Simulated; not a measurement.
Energy of hypothetical simple cubic Y (space group No. 221, one atom per cell) less that of hcp Y, by level of theory

No measured value is used here.

```csv
level (code),value (meV/atom)
PBE,797
PBEsol,[?]
PBE-D3(BJ),809
r²SCAN,856
```

Question: Some entries are withheld; supply them.

Answer: 
- PBEsol, value (meV/atom): 794

Each level is taken at its own relaxed cell. The program's density-functional and Hartree–Fock values are scalar-relativistic unless marked +SOC, with PAW data made under PBE.
